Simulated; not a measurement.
# Molecular dynamics of AlF₂

The input (input.yaml):

```yaml
crystal:
  periodic: [false, false, false]
  atoms:
    - { symbol: F, position_ang: [0.450593, -1.321744, 0.095642] }
    - { symbol: Al, position_ang: [0.468613, 0.336268, 0.296145] }
    - { symbol: F, position_ang: [-0.930106, 0.920676, -0.404987] }
magnetization:
  spin_polarized: true
  initial_magnetization: 1
basis:
  gaussian: { orbitals: STO-3G }
hamiltonian:
  xc: pbe
  dispersion: d4
md:
  timestep: 1.0
  n_steps: 166
  ensemble: nve_milne
  temperature: 1500.0
  initial_velocities: maxwell_boltzmann
  seed: 344845
```

Launched with:

```bash
$ dft run input.yaml --threads 1 --pin off --max-ram 2048MiB --backend cpu --events-out ev --progress --plain --runs-dir out
```

It starts from a relaxed structure.

Output, in part (one step line in 6, the closing report, with atoms numbered from 0):

```
md step     0: t =     0.00 fs  T =  1500.0 K  F+E_penalty+E_count = -11862.99985076 eV  E_kin = 0.193890 eV  conserved = -11862.80596077 eV  (23 SCF iters)
md step     6: t =     6.00 fs  T =   717.3 K  F+E_penalty+E_count = -11862.89870496 eV  E_kin = 0.092721 eV  conserved = -11862.80598369 eV  (24 SCF iters)
md step    12: t =    12.00 fs  T =   196.3 K  F+E_penalty+E_count = -11862.83135314 eV  E_kin = 0.025372 eV  conserved = -11862.80598133 eV  (20 SCF iters)
md step    18: t =    18.00 fs  T =   947.8 K  F+E_penalty+E_count = -11862.92848693 eV  E_kin = 0.122507 eV  conserved = -11862.80597951 eV  (24 SCF iters)
md step    24: t =    24.00 fs  T =  1166.1 K  F+E_penalty+E_count = -11862.95671346 eV  E_kin = 0.150734 eV  conserved = -11862.80597946 eV  (24 SCF iters)
md step    30: t =    30.00 fs  T =   108.3 K  F+E_penalty+E_count = -11862.81997861 eV  E_kin = 0.013993 eV  conserved = -11862.80598603 eV  (20 SCF iters)
md step    36: t =    36.00 fs  T =   630.9 K  F+E_penalty+E_count = -11862.88753459 eV  E_kin = 0.081549 eV  conserved = -11862.80598514 eV  (24 SCF iters)
md step    42: t =    42.00 fs  T =  1120.8 K  F+E_penalty+E_count = -11862.95085965 eV  E_kin = 0.144875 eV  conserved = -11862.80598428 eV  (24 SCF iters)
md step    48: t =    48.00 fs  T =   480.5 K  F+E_penalty+E_count = -11862.86809269 eV  E_kin = 0.062110 eV  conserved = -11862.80598310 eV  (24 SCF iters)
md step    54: t =    54.00 fs  T =   306.2 K  F+E_penalty+E_count = -11862.84555886 eV  E_kin = 0.039578 eV  conserved = -11862.80598113 eV  (21 SCF iters)
md step    60: t =    60.00 fs  T =  1107.2 K  F+E_penalty+E_count = -11862.94909494 eV  E_kin = 0.143115 eV  conserved = -11862.80597981 eV  (24 SCF iters)
md step    66: t =    66.00 fs  T =  1165.5 K  F+E_penalty+E_count = -11862.95663390 eV  E_kin = 0.150652 eV  conserved = -11862.80598217 eV  (24 SCF iters)
md step    72: t =    72.00 fs  T =   479.0 K  F+E_penalty+E_count = -11862.86789823 eV  E_kin = 0.061910 eV  conserved = -11862.80598811 eV  (23 SCF iters)
md step    78: t =    78.00 fs  T =   908.4 K  F+E_penalty+E_count = -11862.92340223 eV  E_kin = 0.117413 eV  conserved = -11862.80598882 eV  (23 SCF iters)
md step    84: t =    84.00 fs  T =  1106.1 K  F+E_penalty+E_count = -11862.94896125 eV  E_kin = 0.142973 eV  conserved = -11862.80598809 eV  (24 SCF iters)
md step    90: t =    90.00 fs  T =   363.4 K  F+E_penalty+E_count = -11862.85296184 eV  E_kin = 0.046975 eV  conserved = -11862.80598695 eV  (24 SCF iters)
md step    96: t =    96.00 fs  T =   341.2 K  F+E_penalty+E_count = -11862.85008218 eV  E_kin = 0.044097 eV  conserved = -11862.80598480 eV  (22 SCF iters)
md step   102: t =   102.00 fs  T =  1048.6 K  F+E_penalty+E_count = -11862.94152426 eV  E_kin = 0.135541 eV  conserved = -11862.80598332 eV  (24 SCF iters)
md step   108: t =   108.00 fs  T =   735.0 K  F+E_penalty+E_count = -11862.90099482 eV  E_kin = 0.095009 eV  conserved = -11862.80598625 eV  (24 SCF iters)
md step   114: t =   114.00 fs  T =   450.8 K  F+E_penalty+E_count = -11862.86425838 eV  E_kin = 0.058269 eV  conserved = -11862.80598947 eV  (23 SCF iters)
md step   120: t =   120.00 fs  T =  1137.6 K  F+E_penalty+E_count = -11862.95303530 eV  E_kin = 0.147047 eV  conserved = -11862.80598823 eV  (23 SCF iters)
md step   126: t =   126.00 fs  T =  1079.2 K  F+E_penalty+E_count = -11862.94548765 eV  E_kin = 0.139502 eV  conserved = -11862.80598550 eV  (24 SCF iters)
md step   132: t =   132.00 fs  T =   416.5 K  F+E_penalty+E_count = -11862.85982358 eV  E_kin = 0.053841 eV  conserved = -11862.80598294 eV  (21 SCF iters)
md step   138: t =   138.00 fs  T =   667.5 K  F+E_penalty+E_count = -11862.89225947 eV  E_kin = 0.086279 eV  conserved = -11862.80598061 eV  (24 SCF iters)
md step   144: t =   144.00 fs  T =  1149.2 K  F+E_penalty+E_count = -11862.95452922 eV  E_kin = 0.148549 eV  conserved = -11862.80597986 eV  (24 SCF iters)
md step   150: t =   150.00 fs  T =   657.8 K  F+E_penalty+E_count = -11862.89100767 eV  E_kin = 0.085025 eV  conserved = -11862.80598244 eV  (24 SCF iters)
md step   156: t =   156.00 fs  T =   190.9 K  F+E_penalty+E_count = -11862.83066170 eV  E_kin = 0.024674 eV  conserved = -11862.80598721 eV  (20 SCF iters)
md step   162: t =   162.00 fs  T =  1029.3 K  F+E_penalty+E_count = -11862.93902665 eV  E_kin = 0.133042 eV  conserved = -11862.80598432 eV  (24 SCF iters)
md step   166: t =   166.00 fs  T =  1096.2 K  F+E_penalty+E_count = -11862.94767943 eV  E_kin = 0.141700 eV  conserved = -11862.80597937 eV  (24 SCF iters)
Total energy: -11862.94769280 eV, -435.9552867158 hartree
Atom 0 at     0.514404    -1.373800     0.124709 Å, force    -0.271506     0.973966    -0.037171 eV/Å
Atom 1 at     0.439570     0.321106     0.278449 Å, force    -0.212638    -0.461701    -0.169879 eV/Å
Atom 2 at    -0.952670     0.994265    -0.408922 Å, force     0.484144    -0.512266     0.207050 eV/Å
Dipole moment:     0.178240     0.143309     0.114382 e Å
```

The run went to its last step. The conserved energy stayed within 0.025 meV per atom of its start (net change -0.006 meV per atom), so the integration is sound. The temperature averaged 0.49 of the 1500 K drawn at the start: a run that starts near a minimum puts about half its kinetic energy into the potential. A run of 0.17 ps of so small a system gives no equilibrium averages. Limits of this set-up: minimal basis.

The same pairs are bonded in the first frame and the last. Pairs count as bonded within 1.25 times the sum of covalent radii (0.12 Å more for H–H).

Last frame:

```xyz
3
Properties=species:S:1:pos:R:3
F 0.514 -1.374 0.125
Al 0.440 0.321 0.278
F -0.953 0.994 -0.409
```

Time of the run: 2.9 min on 1 thread of Arm Neoverse N1, on a shared host, peak memory 0.1 GiB.
